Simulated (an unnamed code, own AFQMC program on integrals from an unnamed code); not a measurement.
Breaking In4–Cl5 in C$_{2}$H$_{5}$Cl$_{2}$InO, singlet

```yaml
atoms:
  - { symbol: C, position_ang: [0.0339, -1.3564, 0.5205] }
  - { symbol: C, position_ang: [1.0340, -0.2232, 0.4121] }
  - { symbol: O, position_ang: [0.4450, 1.0476, 0.5396] }
  - { symbol: In, position_ang: [-0.8896, 1.7362, -0.7552] }
  - { symbol: Cl, position_ang: [-1.3044, 0.6675, -2.7914] }
  - { symbol: Cl, position_ang: [-2.0201, 3.7022, -0.2556] }
  - { symbol: H, position_ang: [0.5352, -2.3365, 0.4895] }
  - { symbol: H, position_ang: [-0.6828, -1.3305, -0.3196] }
  - { symbol: H, position_ang: [-0.5293, -1.2869, 1.4638] }
  - { symbol: H, position_ang: [1.7740, -0.3020, 1.2295] }
  - { symbol: H, position_ang: [1.6042, -0.3180, -0.5331] }
```

Products: C$_{2}$H$_{5}$ClInO (doublet; CH3–CH2–O–In–Cl) and Cl (doublet), each relaxed with PBE0/def2-SVP like the molecule; electronic energies without zero-point terms. Determinants: RHF, UHF and UHF in that order.

Basis def2-SVP with its core potentials. Only valence electrons are correlated. Integrals, coupled cluster, full CI and functionals: unnamed code; the random walks run on the same integrals in our own AFQMC program. ph-AFQMC/CISD is guided by a CISD state made of CCSD amplitudes; releasing the constraint for a short imaginary time cuts its bias at the price of noise, slowly where states lie close. Uncertainties: one standard error, sampling alone. No spin–orbit coupling. The errors of all members are added in quadrature.

No full CI on the walks' own integrals is used here. The released AFQMC energy serves as the reference, which it does only where one determinant dominates, the energy is flat over the last release times and near the phaseless one (40 meV or 2 meV an electron, half that with transition metals). On small molecules, where full CI could be run and the noise was under 10 meV, such values lay within 10 meV of it in 19 cases of 20, a flattering rate, since the rule was set on those same cases; what remains of the bias isn't in the error bar. Each member takes its own surest rung, up to full CI.

The best estimate is CCSD(T) at the basis-set limit (CBS: def2-TZVPP and def2-QZVPP, with their diffuse functions for anions and beside diffuse sets, MP2 extrapolated, CCSD(T) minus MP2 from TZVPP) plus the step from CCSD(T) to AFQMC with the constraint released in def2-SVP. Rows without CBS are in def2-SVP, the functionals in def2-TZVP; B2PLYP and the wave-function rows carry a basis error of their own. Core correlation and relativity beyond core potentials are missing, and ± holds the sampling alone.

Cautions: inner d shell frozen; no spin-orbit coupling; C₂H₅Cl₂InO (singlet): the ph-AFQMC/HF walk drifts between its halves (2.0 errors), the released value is read at 0.90 1/Eh with a noise of 14 meV, more than in the cases checked (meV from the phaseless value at times in 1/Eh: -7 ± 13 at 0.21, -29 ± 13 at 0.42, -19 ± 19 at 0.63, -7 ± 14 at 0.90); C₂H₅ClInO (doublet): the released value is read at 0.90 1/Eh with a noise of 19 meV, more than in the cases checked (meV from the phaseless value at times in 1/Eh: 18 ± 17 at 0.21, 34 ± 17 at 0.42, 19 ± 16 at 0.63, 5 ± 19 at 0.90).

| level | bond energy (kJ/mol) |
| --- | --- |
| CCSD | 342.9 |
| PBE | 346.2 |
| B2PLYP | 352.7 |

Problem. From these cheaper values, estimate the bond energy at the level of the best estimate.

Solution. 382.2 ± 2.3 kJ/mol (best estimate, highest rung released AFQMC).

```tsv
level	bond energy (kJ/mol)	error against the best estimate (kJ/mol)
HF	271.0	-111.2 ± 2.3
MP2	363.4	-18.8 ± 2.3
CCSD(T)	346.5	-35.7 ± 2.3
ph-AFQMC/CISD	344.6 ± 1.6	-37.6 ± 2.8
released AFQMC	345.4 ± 2.3	-36.8
HF/CBS	275.8	-106.4 ± 2.3
MP2/CBS	403.2	21.0 ± 2.3
CCSD(T)/CBS	383.2	1.0 ± 2.3
r2SCAN	354.4	-27.8 ± 2.3
PBE0	353.8	-28.4 ± 2.3
B3LYP	328.8	-53.4 ± 2.3
wB97M-V	373.6	-8.6 ± 2.3
```

Correlation beyond CCSD(T) changes it by less than twice the noise. Going to the basis-set limit adds 36.7 kJ/mol at CCSD(T). The perturbative (T) step is worth +3.6 kJ/mol.

Best estimates are given only where the step beyond CCSD(T) is under 0.3 eV and no member's determinant is very poor (T1 over 0.05, or 0.07 for open shells, ⟨S²⟩ too high by 0.3, two states mixed), so the hardest cases are missing from such tables.

The functionals ran in a triple-zeta set and keep a basis error of their own, a few kJ/mol for each bond in atomization energies and more for double hybrids, so close places among them and the extrapolated levels can swap.

Each member of a difference takes its own highest rung, so a best estimate needn't equal the limit plus the step of one row. Released energies are given only where the last usable release times agree within the noise; a slower fall can still hide under it. The exponents were fitted on light atoms, and def2 sets of heavy atoms don't grow evenly, so the limit is rough here.

Cost, on AMD EPYC 7R13 (Zen 3): CCSD(T)/def2-SVP in the unnamed code (2 runs), 2.4 to 7 s each on one NVIDIA H100 GPU, with one thread; PBE/def2-SVP in the unnamed code (2 runs), 4.8 to 6.5 s each on one thread; PBE0/def2-SVP in the unnamed code (2 runs), 7 to 9.5 s each on one thread; B2PLYP/def2-SVP in the unnamed code (2 runs), 11 to 12 s each on one thread; wB97M-V/def2-SVP in the unnamed code (2 runs), 26 to 32 s each on one thread. Each time covers all that its run computed. The hosts and some GPUs were shared, so the times are rough. The unnamed code was a development build.
